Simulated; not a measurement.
One start relaxed at several levels (unnamed code in def2-TZVP; the program runs unrestricted): acetonitrile, multiplicity 3.

```xyz
6

C     -0.4724     0.0140     0.0083
C      0.9303    -0.0195     0.0306
N      2.1104    -0.0351     0.0474
H     -0.8576    -0.7501    -0.7119
H     -0.8618    -0.2073     0.9775
H     -0.8490     0.9980    -0.3519
```
Charge 0, spin multiplicity 3.

Bonds are judged by distance (1.2 times the sum of covalent radii, 1.32 for bridging hydrogen, 1.5 where pieces are held stiffly; atoms across a flat four-ring of two O, N, S or halogen bridges, and doubly bridged s-block atoms, are not joined).

The multiplicity alone is fixed; the levels may sit in different spatial states.

```json
[
 {"level": "r2SCAN", "first stationary point": "minimum", "lowering from it (kcal/mol)": "0.0", "final structure": "same bonds", "point group": "Cs", "C–C bonds (Å)": "1.471", "C–N bonds (Å)": "1.285", "C–H bonds (Å)": "1.093 to 1.103", "lowest mode (cm⁻¹)": "244", "rough cost (core-s, shared machine)": "200"},
 {"level": "B3LYP (VWN5)", "first stationary point": "minimum", "lowering from it (kcal/mol)": "0.0", "final structure": "same bonds", "point group": "Cs", "C–C bonds (Å)": "1.476", "C–N bonds (Å)": "1.282", "C–H bonds (Å)": "1.093 to 1.103", "lowest mode (cm⁻¹)": "236", "rough cost (core-s, shared machine)": "100"},
 {"level": "PBE0", "first stationary point": "minimum", "lowering from it (kcal/mol)": "0.0", "final structure": "same bonds", "point group": "Cs", "C–C bonds (Å)": "…", "C–N bonds (Å)": "…", "C–H bonds (Å)": "…", "lowest mode (cm⁻¹)": "…", "rough cost (core-s, shared machine)": "100"}
]
```

Q: Estimate the withheld PBE0 entries.

A: 
- PBE0, C–C bonds (Å): 1.469
- PBE0, C–N bonds (Å): 1.280
- PBE0, C–H bonds (Å): 1.093 to 1.102
- PBE0, lowest mode (cm⁻¹): 241

r2SCAN: At this level the state lies 99.8 kcal/mol above the end found at multiplicity 1.
r2SCAN: At the end point <S²> = 2.01.
B3LYP (VWN5): At this level the state lies 105.1 kcal/mol above the end found at multiplicity 1.
B3LYP (VWN5), PBE0: At the end point <S²> = 2.00.
PBE0: At this level the state lies 103.3 kcal/mol above the end found at multiplicity 1.
